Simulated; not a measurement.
CHO (SMILES [CH-]=O), charge -1, singlet, at the geometry of the source list (a gas-phase anion, which may not be bound at this level). Base run: MP2/3-21G.

Here is a job for the program.
Input:
```yaml
crystal:
  periodic: [false, false, false]
  atoms:
    - {symbol: O, position_ang: [0.00000000, 0.31146300, 1.00926000]}
    - {symbol: C, position_ang: [0.00000000, 0.31146300, -0.21085500]}
    - {symbol: H, position_ang: [0.00000000, -0.62292700, -0.79840500]}
basis:
  gaussian:
    orbitals: 3-21G.json
total_charge: -1
magnetization: {spin_polarized: false}
correlation: {method: mp2}
```
The basis file holds 3-21G in the JSON format of the Basis Set Exchange.

The base run was repeated with changes; each row names its change, and settings that it needs were set with it.

| change | basis functions | E (Eh) | MP2 correlation (Eh) |
|---|---|---|---|
| base | 20 | -112.72505 | -0.19896 |
| basis = cc-pVDZ | 33 | -113.49879 | -0.30874 |
| basis = pcseg-1 | 33 | -113.47254 | -0.30907 |
| basis = 6-311++G** | 51 | -113.58503 | -0.34171 |
| basis = aug-cc-pVDZ | 55 | -113.56768 | -0.33977 |
| basis = 6-311+G(2d,p) | 60 | -113.61092 | -0.36535 |
| basis = def2-TZVP | 68 | -113.64160 | -0.39132 |
| basis = cc-pVTZ | 74 | -113.63241 | -0.39448 |
| basis = pcseg-2 | 74 | -113.63467 | -0.38885 |
| basis = def2-TZVPP | 76 | -113.64545 | -0.39485 |
| basis = aug-cc-pVTZ | 115 | -113.66482 | -0.40997 |
| basis = def2-QZVPP | 144 | -113.68474 | -0.42637 |
| basis = def2-QZVP | 144 | -113.68474 | -0.42637 |

Totals compare only among sets that treat the same electrons; sets with core potentials leave the core out.

A gas-phase anion may not be bound at this level; its values then depend on the basis.
